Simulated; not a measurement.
Job for the program: R-CCSD(T)/aug-cc-pVDZ on H2O (SMILES O) with ghost functions, monomers drawn apart or pushed together.

Input:
```yaml
crystal:
  periodic: [false, false, false]
  atoms:
    - {symbol: O, position_ang: [-0.04880423, 0.63243907, -0.59994090]}
    - {symbol: H, position_ang: [-0.91007277, 0.30571641, -0.87872982]}
    - {symbol: H, position_ang: [-0.00101452, 0.43945104, 0.34582986]}
basis:
  gaussian:
    orbitals: aug-cc-pVDZ
    ghost_atoms:
      - {symbol: As, position_ang: [0.42838473, -1.08782223, 4.93155475]}
      - {symbol: H, position_ang: [-0.00134446, -0.39793025, 6.21762144]}
      - {symbol: H, position_ang: [1.84267002, -1.33129128, 5.43488071]}
      - {symbol: H, position_ang: [-0.06199677, -2.44968313, 5.40106160]}
magnetization: {spin_polarized: false}
correlation: {method: ccsd_t, electrons: outside_noble_gas}
scf: {lower_state_search: off}
```

The log:

```
WARN dft: RAYON_NUM_THREADS=1 ignored (pool sized by the plan → 1); use --threads N
Functional definition: HF
these checks for a lower state are left out or cut short: stability, starts, cluster_reference, orbital_swaps, neighbouring_geometries, increment
integrals: 0.12 GiB planned
834 factors; integrals over basis functions are off by at most 9.0e-4 eV
mean field: 0.13 GiB planned
mean field evaluation 1: about -2067.3099 eV, gradient 3.3e1 eV
mean field evaluation 2: about -2067.3092 eV, gradient 3.3e1 eV
mean field evaluation 4: about -2069.1716 eV, gradient 1.5e0 eV
mean field evaluation 8: about -2069.1794 eV, gradient 5.9e-4 eV
mean field -2069.17940830 eV, -76.0409407148 hartree, gradient 2.0e-6 eV, S^2 0.000000; 0 other end points of the search recorded, 0 dependent functions left out
1 core orbitals not correlated
reference -2069.17940830 eV, -76.0409407148 hartree; 4, 4 occupied and 99, 99 virtual orbitals, 834 factors
second order -5.98558510 eV of doubles, -0.00000000 eV of singles
coupled cluster: 0.40 GiB planned
cycle   1  -6.04187710 eV  change   -5.6e-2 eV  update   5.2e-2
cycle   2  -6.16264226 eV  change   -1.2e-1 eV  update   1.4e-2
cycle   3  -6.19886037 eV  change   -3.6e-2 eV  update   7.1e-3
cycle   4  -6.19632673 eV  change    2.5e-3 eV  update   1.2e-3
cycle   5  -6.19602171 eV  change    3.1e-4 eV  update   4.2e-4
cycle   6  -6.19614601 eV  change   -1.2e-4 eV  update   1.2e-4
cycle   7  -6.19610849 eV  change    3.8e-5 eV  update   3.8e-5
cycle   8  -6.19609491 eV  change    1.4e-5 eV  update   1.2e-5
cycle   9  -6.19609401 eV  change    9.0e-7 eV  update   4.5e-6
perturbative correction -0.14316517 eV, -0.0052612229 hartree
Total energy: -2075.51866748 eV, -76.2739041927 hartree
Checks for a lower state left out: stability, starts, cluster_reference, orbital_swaps, neighbouring_geometries, increment
```

The calculation finished and met its thresholds.

Cost: about 3 core-seconds (a rough figure).
